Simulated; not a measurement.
Born–Oppenheimer molecular dynamics of CH2O2 + N2 (7 atoms, charge 0, multiplicity 1). It starts from a relaxed structure.

All numbers below come from RKS PBE/def2-SVP.

```
ensemble                      : NVE (velocity Verlet)
time step                     : 0.5 fs
steps asked                   : 150
starting velocities drawn for : 1000 K
seed                          : 732611
```

Frames 0.5 fs apart, positions in Å, forces in eV/Å.

Velocities at 25.0 fs (Å/ps):

```
N -0.48 1.56 -4.75
N -0.68 0.72 0.43
O 5.21 -9.10 1.89
C -0.05 3.64 0.77
O -7.52 6.17 0.93
H 44.48 -33.73 7.00
H 8.92 5.13 -0.90
```

```xyz
7
Properties=species:S:1:pos:R:3:forces:R:3 time_fs=25.0 energy_less_start_eV=0.276 T=576
N 0.068 -0.020 -2.256 1.24 -1.56 -1.51
N 0.631 -0.702 -2.957 -1.25 1.54 1.54
O -0.776 0.846 0.632 1.31 -1.06 0.73
C 0.064 0.028 1.405 0.38 -2.44 -2.09
O 0.751 -0.951 0.995 -2.09 3.41 1.01
H -0.711 0.612 -0.338 0.26 -0.12 0.73
H -0.072 0.274 2.497 0.14 0.23 -0.42
7
Properties=species:S:1:pos:R:3:forces:R:3 time_fs=25.5 energy_less_start_eV=0.236 T=637
N 0.067 -0.019 -2.258 1.13 -1.42 -1.35
N 0.631 -0.702 -2.957 -1.13 1.40 1.38
O -0.774 0.841 0.633 1.30 -1.02 0.58
C 0.064 0.030 1.405 0.34 -2.35 -1.92
O 0.747 -0.948 0.995 -1.93 3.22 0.94
H -0.689 0.595 -0.334 0.18 -0.05 0.74
H -0.068 0.277 2.496 0.13 0.23 -0.37
7
Properties=species:S:1:pos:R:3:forces:R:3 time_fs=26.0 energy_less_start_eV=0.194 T=702
N 0.067 -0.019 -2.261 0.96 -1.22 -1.13
N 0.630 -0.701 -2.956 -0.96 1.19 1.16
O -0.771 0.836 0.634 1.28 -0.98 0.45
C 0.064 0.031 1.405 0.26 -2.22 -1.72
O 0.742 -0.944 0.996 -1.74 2.97 0.84
H -0.666 0.578 -0.328 0.09 0.01 0.70
H -0.063 0.281 2.494 0.12 0.24 -0.30
7
Properties=species:S:1:pos:R:3:forces:R:3 time_fs=26.5 energy_less_start_eV=0.152 T=766
N 0.068 -0.019 -2.264 0.74 -0.95 -0.85
N 0.629 -0.700 -2.955 -0.74 0.92 0.88
O -0.768 0.832 0.635 1.24 -0.92 0.34
C 0.064 0.032 1.404 0.17 -2.03 -1.48
O 0.738 -0.940 0.997 -1.52 2.66 0.72
H -0.643 0.561 -0.320 0.00 0.07 0.61
H -0.058 0.285 2.492 0.11 0.24 -0.23
7
Properties=species:S:1:pos:R:3:forces:R:3 time_fs=27.0 energy_less_start_eV=0.115 T=823
N 0.068 -0.019 -2.267 0.49 -0.64 -0.52
N 0.628 -0.699 -2.955 -0.48 0.60 0.55
O -0.765 0.826 0.637 1.19 -0.84 0.26
C 0.064 0.032 1.404 0.05 -1.79 -1.19
O 0.733 -0.935 0.998 -1.25 2.30 0.57
H -0.619 0.544 -0.311 -0.09 0.12 0.48
H -0.052 0.289 2.489 0.10 0.24 -0.16
7
Properties=species:S:1:pos:R:3:forces:R:3 time_fs=27.5 energy_less_start_eV=0.085 T=869
N 0.068 -0.019 -2.270 0.20 -0.29 -0.15
N 0.627 -0.698 -2.954 -0.19 0.25 0.18
O -0.761 0.821 0.638 1.12 -0.74 0.19
C 0.064 0.032 1.403 -0.09 -1.49 -0.86
O 0.728 -0.930 0.999 -0.95 1.87 0.40
H -0.596 0.527 -0.300 -0.17 0.15 0.32
H -0.047 0.294 2.485 0.09 0.24 -0.08
7
Properties=species:S:1:pos:R:3:forces:R:3 time_fs=28.0 energy_less_start_eV=0.066 T=898
N 0.069 -0.019 -2.273 -0.11 0.09 0.23
N 0.626 -0.696 -2.953 0.12 -0.13 -0.20
O -0.757 0.816 0.639 1.04 -0.63 0.13
C 0.064 0.031 1.401 -0.26 -1.15 -0.49
O 0.723 -0.925 1.000 -0.62 1.39 0.21
H -0.574 0.511 -0.289 -0.25 0.18 0.14
H -0.041 0.300 2.481 0.08 0.24 -0.01
7
Properties=species:S:1:pos:R:3:forces:R:3 time_fs=28.5 energy_less_start_eV=0.059 T=909
N 0.069 -0.019 -2.276 -0.42 0.47 0.62
N 0.625 -0.695 -2.951 0.44 -0.51 -0.59
O -0.754 0.810 0.640 0.93 -0.50 0.06
C 0.064 0.031 1.400 -0.45 -0.76 -0.09
O 0.718 -0.919 1.001 -0.25 0.86 0.00
H -0.552 0.495 -0.277 -0.32 0.21 -0.05
H -0.035 0.306 2.478 0.07 0.23 0.05
7
Properties=species:S:1:pos:R:3:forces:R:3 time_fs=29.0 energy_less_start_eV=0.065 T=899
N 0.070 -0.019 -2.279 -0.72 0.84 0.98
N 0.624 -0.694 -2.951 0.74 -0.88 -0.95
O -0.750 0.805 0.642 0.81 -0.36 -0.03
C 0.065 0.030 1.399 -0.65 -0.32 0.36
O 0.713 -0.914 1.002 0.15 0.28 -0.23
H -0.531 0.480 -0.266 -0.39 0.23 -0.24
H -0.028 0.313 2.474 0.06 0.22 0.11
7
Properties=species:S:1:pos:R:3:forces:R:3 time_fs=29.5 energy_less_start_eV=0.084 T=870
N 0.070 -0.019 -2.282 -0.98 1.16 1.30
N 0.623 -0.693 -2.950 1.00 -1.21 -1.28
O -0.746 0.799 0.643 0.67 -0.21 -0.14
C 0.064 0.029 1.397 -0.86 0.13 0.82
O 0.708 -0.908 1.003 0.57 -0.34 -0.46
H -0.510 0.465 -0.255 -0.46 0.25 -0.41
H -0.022 0.320 2.471 0.06 0.20 0.16
7
Properties=species:S:1:pos:R:3:forces:R:3 time_fs=30.0 energy_less_start_eV=0.113 T=825
N 0.070 -0.019 -2.285 -1.19 1.43 1.55
N 0.623 -0.692 -2.949 1.22 -1.47 -1.53
O -0.742 0.794 0.644 0.51 -0.05 -0.28
C 0.064 0.028 1.396 -1.07 0.61 1.30
O 0.703 -0.902 1.004 1.00 -0.97 -0.69
H -0.491 0.451 -0.245 -0.52 0.28 -0.54
H -0.015 0.328 2.468 0.05 0.18 0.19
7
Properties=species:S:1:pos:R:3:forces:R:3 time_fs=30.5 energy_less_start_eV=0.150 T=769
N 0.070 -0.018 -2.287 -1.34 1.61 1.73
N 0.622 -0.692 -2.949 1.37 -1.66 -1.71
O -0.737 0.788 0.645 0.35 0.12 -0.45
C 0.064 0.028 1.395 -1.26 1.07 1.77
O 0.698 -0.897 1.005 1.43 -1.61 -0.92
H -0.473 0.437 -0.237 -0.59 0.31 -0.64
H -0.009 0.337 2.465 0.04 0.15 0.21
```

Of the whole run (75 fs, mean temperature of the second half 455 K): The conserved energy stayed within 0.21 meV per atom of its start (net change 0.086 meV per atom), so the integration is sound. The temperature averaged 0.46 of the 1000 K drawn at the start: a run that starts near a minimum puts about half its kinetic energy into the potential. A run of 0.075 ps of so small a system gives no equilibrium averages.

The run took 5.5 min on 1 CPU thread of a shared host.
